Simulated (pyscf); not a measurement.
# Four-centre exchange: `[NH2][SiH]([NH2])[I]` + `[H][H]` -> `[NH2][SiH2][NH2]` + `[IH]`

Gas phase, singlet surface, charge 0. Bonds broken: Si1–I2, H10–H11. Bonds formed: Si1–H10, I2–H11. Structures and frequencies: ωB97X-D3(BJ)/def2-SVP in PySCF.

Transition state (Å):

```xyz
11

Si    -0.8312     0.1755     0.5387
I      0.8380     0.1387     3.1426
N      0.6148     0.7699    -0.0864
N     -2.0413     0.5168    -0.6212
H     -1.1792    -1.1132     1.1415
H      0.6812     1.0910    -1.0459
H      1.4684     0.8075     0.4599
H     -2.9320     0.0323    -0.6119
H     -2.0614     1.3474    -1.2027
H     -1.5516     1.3286     1.7089
H     -0.9023     1.0965     2.2123
```

One imaginary mode, 461i cm⁻¹; descent along it reached the two sides named.

| bond | change | reactant side (Å) | saddle | product side |
|---|---|---|---|---|
| Si1–I2 | breaks | 2.459 | 3.1 | 4.5 |
| H10–H11 | breaks | 0.761 | 0.854 | 2.063 |
| Si1–H10 | forms | 4.4 | 1.794 | 1.505 |
| I2–H11 | forms | 3.5 | 2.194 | 1.615 |

Electronic energies relative to the separated reactants (eV):

```csv
level,barrier,reaction energy,reverse barrier
ωB97X-D3(BJ)/def2-TZVP,1.89,+1.05,0.84
PBE/def2-TZVP,1.55,+0.84,0.70
r²SCAN/def2-TZVP,1.64,+0.91,0.73
B3LYP-D3(BJ)/def2-TZVP,1.68,+0.86,0.82
PBE0-D3(BJ)/def2-TZVP,1.61,+0.91,0.71
M06-2X/def2-TZVP,1.73,+0.97,0.76
ωB97M-D3(BJ)/def2-TZVP,1.73,+0.82,0.91
HF/def2-TZVP,2.17,+0.64,1.52
```

With ωB97M-D3(BJ)/def2-TZVP energies and thermal terms (ideal gas, 1 atm, RRHO with modes under 100 cm⁻¹ raised to 100, one conformer, R ln 2 for chiral ones without a mode under 150 cm⁻¹), in eV:

```json
[
 {"T (K)": "298", "ΔH‡": "1.79", "ΔG‡": "2.17", "ΔH": "+0.84", "ΔG": "+0.78"},
 {"T (K)": "600", "ΔH‡": "1.75", "ΔG‡": "2.57", "ΔH": "+0.80", "ΔG": "+0.73"},
 {"T (K)": "900", "ΔH‡": "1.74", "ΔG‡": "2.99", "ΔH": "+0.78", "ΔG": "+0.70"},
 {"T (K)": "1200", "ΔH‡": "1.75", "ΔG‡": "3.40", "ΔH": "+0.77", "ΔG": "+0.68"}
]
```

One saddle was located; it need not be the lowest between these sides. Elements past Kr carry the def2 core potentials, without spin-orbit coupling.
